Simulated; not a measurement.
Reaction: CH5N (SMILES CN) → CH4N (SMILES C[NH], doublet) + H (doublet) (the H-N bond breaks)
Each species at its own B3LYP-D3(BJ)/def2-TZVP minimum.

Total energies in hartree. Open shells are spin-unrestricted; no spin-orbit coupling. Cores are frozen in correlated methods. No relativity. Where a partner has so few electrons that a lower coupled-cluster level is exact, that level stands in.

```csv
species,HF/cc-pVTZ,CCSD(T)/cc-pVTZ,HF/cc-pVQZ,CCSD(T)/cc-pVQZ,CCSD(T)/cc-pVDZ,CCSDT(Q)/cc-pVDZ
"1: CH5N (methanamine, SMILES CN)",-95.25314,-95.69657,-95.26063,-95.72773,-95.58581,-95.58689
"2: CH4N (SMILES C[NH], doublet)",-94.63067,-95.02844,-94.63773,-95.05737,-94.92671,-94.92785
3: H (doublet),-0.49981,-0.49981,-0.49995,-0.49995,-0.49928,-0.49928
```

Question: Work out the bond dissociation energy (enthalpy at 298 K, B3LYP-D3(BJ) rigid-rotor harmonic-oscillator terms) in kcal/mol: take Hartree-Fock from cc-pVQZ, extrapolate the CCSD(T) correlation energy as X^-3 (X = 3, 4), and add CCSDT(Q) - CCSD(T) in cc-pVDZ. The further terms named in the bracket sum to -0.01281 hartree. 1 hartree = 627.51 kcal/mol.

Answer: 
Species 1: correlation (64·(-0.46710) - 27·(-0.44343))/37 = -0.48437; step -0.00108; E1 = -95.26063 + (-0.48437) + (-0.00108) = -95.74608
Species 2: correlation (64·(-0.41964) - 27·(-0.39777))/37 = -0.43560; step -0.00114; E2 = -94.63773 + (-0.43560) + (-0.00114) = -95.07447
Species 3: correlation (64·(0.00000) - 27·(0.00000))/37 = 0.00000; step +0.00000; E3 = -0.49995 + (0.00000) + (+0.00000) = -0.49995
-1·E1 +1·E2 +1·E3 -0.01281 = 0.15885 hartree = 99.7 kcal/mol.
